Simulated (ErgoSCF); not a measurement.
# BCl2 (SMILES Cl[B]Cl) at 3 levels

Wanted: a comparison of 3 runs (UHF/def2-SVP, UPBE0/def2-SVP, UPBE0/pcseg-1) of BCl2. 

Program for the calculation: ErgoSCF 3.8.

1 further run of the same task is left out (it didn't finish).

## (1) Starting point

The species is BCl2 (3 atoms), meant as a doublet with charge 0. SMILES: `Cl[B]Cl`. The shape is that of a PBE0-D4/def2-TZVP optimisation.

Bond lengths: Cl1–B2 1.720 Å, B2–Cl3 1.720 Å. Angles: Cl1–B2–Cl3 125.4°.

## (2) The energy at UHF/def2-SVP (run 1)

The input, job.ego:

```
set_nthreads(1)
molecule_inline
Cl     0.70203326    -2.88296618     0.05669178
B     -0.87664395    -0.09505322    -0.48547064
Cl     0.15401268     2.85556515     0.40383447
EOF
tmpdir = "."
basis = "def2-SVP"
scf.output_mulliken_pop = 1
spin_polarization = 1
scf.max_number_of_iterations = 120
scf.use_diagonalization = 1
run "HF"
```

The basis set def2-SVP is read from a file made from the Basis Set Exchange's data (not shown).

Started as:

```sh
$ ergo job.ego
```

Output:

```text
[...]
INSC SCF_general constructor, number of basis functions: 50
[...]
INSC Energy   1 =       -546.05945103203
[...]
INDE E_LUMO =          0.08216693311
[...]
INSC Energy  19 =       -943.39402540111  ( diff     -0.000000000008185 )
[...]
RESC CONVERGED after  19 iterations.
RESC FINAL ENERGY:       -943.39402540111
RESC FINAL <S2> =          0.75461516215
[...]
INSC SCF: dipole_moment_x [atomic units] =      -0.00422722
INSC SCF: dipole_moment_y [atomic units] =      -0.00037739
INSC SCF: dipole_moment_z [atomic units] =      -0.00233180
[...]
```

Wall time 11 s (1 thread of Arm Neoverse V2, shared host); peak memory 0.26 GiB.

## (3) A single-point energy at UPBE0/def2-SVP (run 2)

The input, ergo.in:

```
set_nthreads("env")
molecule_inline Angstrom
Cl     0.371500    -1.525600     0.030000
B     -0.463900    -0.050300    -0.256900
Cl     0.081500     1.511100     0.213700
EOF
tmpdir = "."
scf.use_diagonalization = 1
scf.output_mulliken_pop = 1
spin_polarization = 1
XC.radint = 1e-11
basis = "def2-SVP"
XC.sparse_mode = 0
XC.angint = 41
scf.max_number_of_iterations = 120
run "PBE0"
```

The basis set def2-SVP is read from a file made from the Basis Set Exchange's data (not shown).

Started as:

```sh
$ ergo ergo.in
```

Output:

```text
[...]
INDF Weighted mixed functional:
[...]
INSC Energy   1 =       -554.96840588405
[...]
INDE E_LUMO =         -0.06201412975
[...]
INSC Energy  17 =       -944.60928267505  ( diff     -0.000000000003865 )
[...]
RESC CONVERGED after  17 iterations.
RESC FINAL ENERGY:       -944.60928267505
RESC FINAL <S2> =          0.75282322812
[...]
INSC SCF: dipole_moment_x [atomic units] =       0.15501871
INSC SCF: dipole_moment_y [atomic units] =       0.00955444
INSC SCF: dipole_moment_z [atomic units] =       0.08503005
[...]
```

Wall time 13 s (1 thread of Arm Neoverse V2, shared host); peak memory 0.26 GiB.

## (4) The energy at UPBE0/pcseg-1 (run 3)

The input, run.inp:

```
set_nthreads(1)
basis = "pcseg-1"
XC.sparse_mode = 0
XC.radint = 1e-11
scf.use_diagonalization = 1
charge = 0
scf.max_number_of_iterations = 120
tmpdir = "."
spin_polarization = 1
XC.angint = 41
scf.output_mulliken_pop = 1
molecule_inline
Cl   0.70203326  -2.88296618   0.05669178
B   -0.87664395  -0.09505322  -0.48547064
Cl   0.15401268   2.85556515   0.40383447
EOF
run "PBE0"
```

The basis set pcseg-1 is read from a file made from the Basis Set Exchange's data (not shown).

Started as:

```sh
$ ergo run.inp
```

Output:

```text
[...]
INDF Weighted mixed functional:
[...]
INSC Energy   1 =       -545.53651579765
[...]
INDE E_LUMO =         -0.07442697690
[...]
INSC Energy  17 =       -944.86949576126  ( diff     -0.000000000005684 )
[...]
RESC CONVERGED after  17 iterations.
RESC FINAL ENERGY:       -944.86949576126
RESC FINAL <S2> =          0.75281201258
[...]
INSC SCF: dipole_moment_x [atomic units] =       0.07911270
INSC SCF: dipole_moment_y [atomic units] =       0.00481386
INSC SCF: dipole_moment_z [atomic units] =       0.04338747
[...]
```

Run time: 17 s. Hardware: 1 thread of Arm Neoverse V2, shared host; peak memory 0.26 GiB.

## (5) Overview of the runs

```csv
run,level,integration grid,radint,energy (Eh),dipole moment (D),⟨S²⟩,wall time
1,UHF/def2-SVP,–,–,-943.394025,0.01,0.755,11 s
2,UPBE0/def2-SVP,Turbo,1e-11,-944.609283,0.45,0.753,13 s
3,UPBE0/pcseg-1,Turbo,1e-11,-944.869496,0.23,0.753,17 s
```

## (6) Outcome

| quantity | value |
| --- | --- |
| run 3: total energy | -944.86950 Eh |
| run 3: dipole moment | 0.23 D |
| run 3: ⟨S²⟩ | 0.753 |

In words: The dipole moment (its size) runs from 0.01 D (UHF/def2-SVP) to 0.45 D (UPBE0/def2-SVP). The two dipoles point in opposite directions. All runs together took 41 s, the longest 17 s.
